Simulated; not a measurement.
**How far each method lies from full CI for HCB, singlet**

Geometry: a point of a stretch scan, not a stationary point.

```xyz
3

B     0.0000    0.1277    1.0716
C     0.0000   -0.1569   -0.8232
H     0.0000    0.5000   -1.6844
```

Basis 6-31G. Correlated methods freeze the noble-gas cores, which leaves 8 electrons in 18 orbitals. R marks a restricted (for open shells ROHF) determinant, U an unrestricted one. Active spaces: valence = (8e, 9o) chosen from the atoms' valence shells; pair = (2e, 2o) about the gap.

Full CI is exact within this basis and frozen core; it isn't the basis-set limit. The frozen core follows each run's orbitals, which can shift R against U totals by a few meV.

HF rows are the lowest solutions found. Coupled cluster chose its determinant by trial CCSD, here up to 0.77 eV above the lowest Hartree–Fock solution of its kind, and MP2 stands on that determinant too.

* UHF ⟨S²⟩: 1.302
* ⟨S²⟩ of the determinant under UCCSD: 1.311
* T1 diagnostic (RCCSD): 0.1164
* largest doubles amplitude (RCCSD): 0.269

| level | E − E(determinant under the R cluster runs) (eV) |
| --- | --- |
| RCCSD | -4.6881 |
| RCCSD(T) | -5.1399 |

Q: Estimate how far full CI in 6-31G lies from RCCSD(T). The table doesn't fix it; the size of (T) and the diagnostics are the guide.

A: Full CI in 6-31G lies 10.8 kJ/mol below RCCSD(T), which is 25 % of the (T) step (-43.6 kJ/mol). T1 is very large, a doubles amplitude is large, RHF is unstable towards spin polarisation, but (T) still catches most of what CCSD lacks. The miss exceeds 1 kcal/mol.

The other levels:

| level | E − E(full CI) (kJ/mol) | share of correlation (%) | wall time |
| --- | --- | --- | --- |
| UHF† | 309.1 | – | 0.86 s |
| UMP2† | 92.7 | – | – |
| UCCSD*† | -38.2 | – | – |
| UCCSD(T)*† | -62.8 | – | 2.4 s |
| BCCD(T)* | 14.8 | 97.08 | 0.72 s |
| RCCSDT | 7.2 | 98.58 | – |
| UCCSDT*† | -86.6 | – | – |
| RCCSDT(Q) | -6.5 | 101.29 | 1.4 s |
| UCCSDT(Q)*† | -92.6 | – | 7.5 s |
| RCCSDTQ | 0.6 | 99.88 | 13 s |
| UCCSDTQ*† | -91.6 | – | 52 s |
| CASSCF (valence space) | 103.4 | 79.60 | – |
| NEVPT2 (valence space) | 27.4 | 94.60 | 2.8 s |
| MRCISD (valence space) | 3.7 | 99.27 | – |
| MRCISD+Q (valence space) | 1.5 | 99.70 | 4 s |

An asterisk marks runs whose energy the program itself flagged as in doubt. A dagger marks rows that describe another state than the reference (another or a broken symmetry, a higher spin or other natural occupations), so the difference isn't the method's error.

The correlation energy at full CI, counted from the determinant under the R cluster runs, is -5.252 eV. That run took 78 s on 1 thread of Arm Neoverse V1, shared host over 4,682,448 determinants.

Run but not shown, since their state or frozen core can't be matched to the reference's or they repeat it: RHF, RMP2, CISD, CASSCF (pair space), NEVPT2 (pair space), MRCISD (pair space), MRCISD+Q (pair space).

Times hold each run's SCF and search for its determinant on a shared host, so for small cases they say little of a method's own cost; they ran on 1 thread of Arm Neoverse V1.

Not variational, and here over 5 meV under the exact energy: RCCSDT(Q).

Unrestricted levels hold only the spin's projection, and here they fall towards a lower state of higher spin.

The full-CI state has the irrep A' of Cs, in the program's axes.

Natural occupations of full CI about the gap: 1.971 1.941 1.659 1.656 0.382 0.249 0.051 0.035 0.023 0.009; effectively unpaired electrons, Σ n²(2−n)², 1.25. No single determinant describes this state well, so single-reference rows can miss without a flag.
